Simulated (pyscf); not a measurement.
Concerted two-bond exchange: F–CH₂–F + silyl (SiH₃•) -> hydrogen fluoride (HF) + F–CH•–SiH₃

Gas phase, doublet surface, charge 0. Bonds broken: F1–C2, C2–H4. Bonds formed: F1–H4, C2–Si5. Optimised with ωB97X-D3(BJ)/def2-SVP in PySCF.

Transition state (Å):

```xyz
9

F      1.2504    -0.0932    -2.1313
C      0.5223     0.4127    -0.6388
F     -0.3588     1.2968    -1.1665
H      0.2040    -0.6389    -0.5805
Si    -0.0293     0.6880     1.3862
H      1.5327     0.7852    -0.4136
H     -1.4615     0.3141     1.5179
H      0.2126     2.1134     1.7301
H      0.8474    -0.2208     2.1749
```

One imaginary mode, 843i cm⁻¹; descent along it reached the two sides named.

```json
[
 {"bond": "F1–C2", "change": "breaks", "reactant side (Å)": "1.349", "saddle": "1.736", "product side": "2.9"},
 {"bond": "C2–H4", "change": "breaks", "reactant side (Å)": "1.104", "saddle": "1.100", "product side": "2.219"},
 {"bond": "F1–H4", "change": "forms", "reactant side (Å)": "2.005", "saddle": "1.949", "product side": "0.929"},
 {"bond": "C2–Si5", "change": "forms", "reactant side (Å)": "3.9", "saddle": "2.117", "product side": "1.877"}
]
```

Electronic energies relative to the separated reactants (eV):

```json
[
 {"level": "ωB97X-D3(BJ)/def2-TZVP", "barrier": "1.87", "reaction energy": "-0.07", "reverse barrier": "1.94"},
 {"level": "PBE/def2-TZVP", "barrier": "1.53", "reaction energy": "+0.09", "reverse barrier": "1.44"},
 {"level": "r²SCAN/def2-TZVP", "barrier": "1.69", "reaction energy": "+0.04", "reverse barrier": "1.65"},
 {"level": "B3LYP-D3(BJ)/def2-TZVP", "barrier": "1.77", "reaction energy": "0.00", "reverse barrier": "1.77"},
 {"level": "PBE0-D3(BJ)/def2-TZVP", "barrier": "1.83", "reaction energy": "+0.04", "reverse barrier": "1.79"},
 {"level": "M06-2X/def2-TZVP", "barrier": "2.09", "reaction energy": "+0.11", "reverse barrier": "1.99"},
 {"level": "ωB97M-D3(BJ)/def2-TZVP", "barrier": "1.91", "reaction energy": "-0.03", "reverse barrier": "1.95"},
 {"level": "HF/def2-TZVP", "barrier": "3.08", "reaction energy": "+0.06", "reverse barrier": "3.01"}
]
```

With ωB97M-D3(BJ)/def2-TZVP energies and thermal terms (ideal gas, 1 atm, RRHO with modes under 100 cm⁻¹ raised to 100, one conformer, R ln 2 for rigid chiral ones), in eV:

| T (K) | ΔH‡ | ΔG‡ | ΔH | ΔG |
|---|---|---|---|---|
| 298 | 1.87 | 2.29 | -0.11 | -0.13 |
| 600 | 1.91 | 2.69 | -0.05 | -0.17 |
| 900 | 1.95 | 3.07 | -0.01 | -0.24 |
| 1200 | 1.99 | 3.44 | +0.02 | -0.33 |

One saddle was located; it need not be the lowest between these sides.
